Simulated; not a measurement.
Relaxation of C₂H₅O₃ (10 atoms, charge -1, multiplicity 1), to a largest force component of 0.02 eV/Å in at most 40 steps.

The calculation used an electronic-structure code, RKS B3LYP/STO-3G.

```xyz
10
Properties=species:S:1:pos:R:3:forces:R:3
C -0.323 0.644 -0.864 -0.50 1.20 0.03
C 0.403 -0.750 -0.932 -0.81 1.53 -0.08
O 0.877 -1.072 -2.022 1.88 -1.18 -4.67
O 0.441 -1.399 0.136 -0.13 -2.33 5.63
H -1.175 0.597 -0.189 -0.48 0.25 0.28
H -0.649 0.939 -1.860 -0.26 0.34 -0.33
H 0.384 1.387 -0.493 0.07 0.53 0.17
O -0.138 -0.237 2.435 -1.71 -2.48 3.48
H 0.046 -0.759 1.599 0.79 -1.01 -3.14
H 0.135 0.650 2.192 1.14 3.16 -1.37
```

Question: Where does it end, and by what steps?

Answer: It converged. Limits of this set-up: minimal basis, an anion without diffuse functions. After 23 steps the energy has fallen by 0.930 eV; H5 moved furthest, 0.79 Å.

```tsv
step	energy less start (eV)	largest force component (eV/Å)	accepted
0	0.0000	5.630	yes
1	-0.7469	1.519	yes
2	-0.8043	0.462	yes
3	-0.8155	0.171	yes
4	-0.8150	0.348	no
5	-0.8179	0.109	yes
6	-0.8220	0.069	yes
7	-0.8235	0.135	yes
8	-0.8236	0.200	yes
9	-0.7940	1.224	no
10	-0.8274	0.112	yes
11	-0.8313	0.029	yes
12	-0.8331	0.269	yes
13	-0.8436	0.204	yes
14	-0.8592	0.529	yes
15	-0.7081	2.085	no
16	-0.8928	0.381	yes
17	-0.9168	0.304	yes
18	-0.8857	0.943	no
19	-0.9262	0.099	yes
20	-0.9288	0.093	yes
21	-0.9297	0.063	yes
22	-0.9300	0.040	yes
23	-0.9301	0.016	yes
```

```xyz
10
Properties=species:S:1:pos:R:3
C -0.261 0.683 -0.744
C 0.515 -0.742 -0.863
O 1.041 -1.097 -1.975
O 0.539 -1.455 0.276
H -0.602 0.744 0.330
H -1.118 0.721 -1.435
H 0.411 1.519 -0.999
O -0.630 -0.026 1.889
H -0.103 -0.754 1.212
H 0.209 0.406 2.308
```

Whether the end is a true minimum wasn't checked by a vibrational analysis.

Run time: 33 s on 1 thread of Arm Neoverse V1 (shared host), peak memory 0.095 GiB.
